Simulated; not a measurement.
`CCCF` + `C1CC1` → `FCC1CC1` + ethane at 700 K and 1 bar (formal exchange of groups at a C–C bond).

Gas-phase electronic energies from the program, PBE0-D4/def2-TZVP geometries. CCSD(T)/CBS adds triple-zeta CCSD(T) − MP2 to the extrapolated MP2 energy (def2 sets, frozen cores). This one scheme is used for every species. Each species was taken in one conformer, which may not be the lowest.

| species | CCSD(T)/CBS energy (Eh) | H − E (kJ/mol) | S (J/(mol·K)) |
| --- | --- | --- | --- |
| `CCCF` | -218.16231 | 316.3 | 389.1 |
| `C1CC1` | -117.73368 | 261.5 | 309.5 |
| `FCC1CC1` | -256.17913 | 339.4 | 410.1 |
| `CC` | -79.71954 | 238.1 | 289.3 |

H − E and S are ideal-gas, rigid-rotor, harmonic terms from PBE0-D4/def2-TZVP, for one conformer and one mirror image of each species. 1 Eh = 2625.50 kJ/mol, R = 8.31446 J/(mol·K).

**Question.** By hand: ΔE, ΔH, ΔS and ΔG.

**Answer.** ΔE = (-256.17913) + (-79.71954) − (-218.16231) − (-117.73368) = -0.00268 Eh = -7.0 kJ/mol. Δ(H − E) = 339.4 + 238.1 − 316.3 − 261.5 = -0.3, so ΔH = -7.3 kJ/mol. ΔS = 410.1 + 289.3 − 389.1 − 309.5 = 0.8 J/(mol·K). ΔG = -7.3 − 700 × (0.8)/1000 = -7.9 kJ/mol.

**Question.** By hand: the equilibrium constant, and the temperature at which ΔG would vanish if ΔH and ΔS stayed fixed.

**Answer.** log₁₀ K = −ΔG/(RT ln 10) = 0.6. ΔH and −TΔS have one sign here, so there is no such temperature. One of them is within its doubt of zero, so this could turn.

The number of gas molecules stays the same, so ΔS is small and ΔH decides. A doubt of 5 kJ/mol in ΔE shifts log₁₀ K by 0.4 here. Other conformers and mirror images would add mixing entropy, several J/(mol·K) or more a flexible species. These are equilibria of isolated gas molecules and say nothing of rates. Largest T1 diagnostic: 0.010 (customary marks: 0.02 for closed shells, 0.045 for open ones).

Wall-clock times of runs on species here (8 to 12 atoms): PBE0-D4/def2-TZVP relaxation (4 runs), 2.7 to 20 s each; PBE0-D4/def2-TZVP vibrational analysis (4 runs), 20 s to 2.2 min each. They ran on 2 to 4 threads of Arm Neoverse V1 or Intel Xeon Platinum 8175M (where recorded). Some hosts were shared, and the program was a development build.
